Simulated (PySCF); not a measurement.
# AlH3O (AlH2(OH)): QCISD(T)/STO-3G

Aim: the energy change on altering one bond length of AlH3O (AlH2(OH)) at QCISD(T)/STO-3G, from 2 runs. 

The results are computed with PySCF 2.14.0.

14 further runs of the same task are left out: 2 that didn't finish, 12 set aside as unsound or not needed.

## 1. Starting point

AlH3O: 5 atoms, total charge 0, spin state singlet. SMILES: `[H][Al]([H])[OH]`. Geometry: a GFN2-xTB relaxation, a rough one for these elements and not checked as a minimum.

Bond lengths: Al1–O4 1.636 Å, Al1–H2 1.532 Å, Al1–H3 1.531 Å, O4–H5 0.949 Å. Angles: Al1–O4–H5 179.6°, H2–Al1–O4 120.0°, H3–Al1–O4 120.0°, H2–Al1–H3 120.0°.

## 2. The energy at QCISD(T)/STO-3G

run.py

```python
# AlH2(OH)
from pyscf import gto, scf, cc

mol = gto.Mole()
mol.atom = '''
Al     0.513571     0.852493    -0.206490
H      3.399580     0.788450    -0.418348
H     -0.908996     3.342944    -0.589236
O     -1.049648    -1.738605     0.428325
H     -1.954506    -3.245283     0.785748
'''
mol.basis = 'sto-3g'
mol.verbose = 3
mol.unit = 'bohr'
mol.max_memory = 1860
mol.spin = 0
mol.build()

mf = scf.RHF(mol)
mf.conv_tol = 1e-10
mf.kernel()
if not mf.converged:
    mf = mf.newton().run(mf.mo_coeff, mf.mo_occ)

mycc = cc.QCISD(mf, frozen=6)
mycc.kernel()
e_t = mycc.qcisd_t()
e_final = mycc.e_tot + e_t
print(f'total energy: {e_final:.8f} hartree')
```

Launch:

```sh
$ OMP_NUM_THREADS=1 python run.py
```

Output:

```text
converged SCF energy = -314.583250937174
E(QCISD) = -314.6644506527102  E_corr = -0.08119971553639881
QCISD(T) correction = -0.00207231760325324
total energy: -314.66652297 hartree
```

Wall time 0.7 s (1 thread of Arm Neoverse V1, shared host); peak memory 0.1 GiB.

## 3. The distorted shape at the same level

input.py

```python
from pyscf import gto, scf, cc

mol = gto.M(
    atom='''
Al   1.626773  -1.921049   0.255297
H    3.153983  -1.954939   0.143187
H   -0.481020   1.769010  -0.311810
O    0.799553  -3.292199   0.591227
H    0.320723  -4.089499   0.780367
''',
    spin=0,
    charge=0,
    verbose=3,
    max_memory=1860,
    basis='sto-3g',
)

hf = scf.RHF(mol)
hf.conv_tol = 1e-10
hf.kernel()
if not hf.converged:
    hf = hf.newton().run(hf.mo_coeff, hf.mo_occ)

mycc = cc.QCISD(hf, frozen=6)
mycc.kernel()
e_t = mycc.qcisd_t()
energy = mycc.e_tot + e_t
print(f'total energy: {energy:.8f} hartree')
```

Launch:

```sh
$ OMP_NUM_THREADS=1 python input.py
```

Output:

```text
converged SCF energy = -314.203369732791
E(QCISD) = -314.4679508752204  E_corr = -0.2645811424298499
QCISD(T) correction = -0.0155656222152135
total energy: -314.48351650 hartree
```

Run time: 0.76 s. Hardware: 1 thread of Arm Neoverse V1, shared host; peak memory 0.1 GiB.

## 4. Summary of results

Level: QCISD(T)/STO-3G, 6 core orbitals frozen.

| quantity | value |
| --- | --- |
| first shape: total energy | -314.66652 Eh |
| first shape: dipole moment (Hartree–Fock density) | 0.69 D |
| first shape: HOMO energy (Hartree–Fock orbitals) | -7.65 eV |
| first shape: LUMO energy (Hartree–Fock orbitals) | 10.01 eV |
| first shape: HOMO–LUMO gap (Hartree–Fock orbitals) | 17.66 eV |
| first shape: correlation energy (6 core orbitals frozen) | -83.3 mEh |
| first shape: (T) correction | -2.07 mEh |
| first shape: T1 diagnostic | 0.019 |
| distorted shape: total energy | -314.48352 Eh |
| distorted shape: dipole moment (Hartree–Fock density) | 6.02 D |
| distorted shape: HOMO energy (Hartree–Fock orbitals) | -1.09 eV |
| distorted shape: LUMO energy (Hartree–Fock orbitals) | 2.76 eV |
| distorted shape: HOMO–LUMO gap (Hartree–Fock orbitals) | 3.85 eV |
| distorted shape: correlation energy (6 core orbitals frozen) | -280.1 mEh |
| distorted shape: (T) correction | -15.57 mEh |
| distorted shape: T1 diagnostic | 0.104 |
| energy change with the Al1–H3 bond stretched from 1.531 to 4.287 Å | 4.980 eV |

In words: With the Al1–H3 bond stretched from 1.531 to 4.287 Å the energy rises by 4.98 eV (480 kJ/mol). The first shape isn't relaxed at this level, so the change isn't measured from a minimum. The minimal basis adds a large error of its own. Mulliken charges (first shape) of the mean-field density run from -0.63 on O4 to +1.02 on Al1; they depend strongly on the basis. The triples (first shape) make up 2.5 % of the correlation energy. The T1 diagnostic (distorted shape) of 0.104 is above the customary mark for such species, so a single reference may not serve. Mulliken charges (distorted shape) of the mean-field density run from -0.59 on O4 to +0.97 on Al1. The triples (distorted shape) make up 5.6 % of the correlation energy.
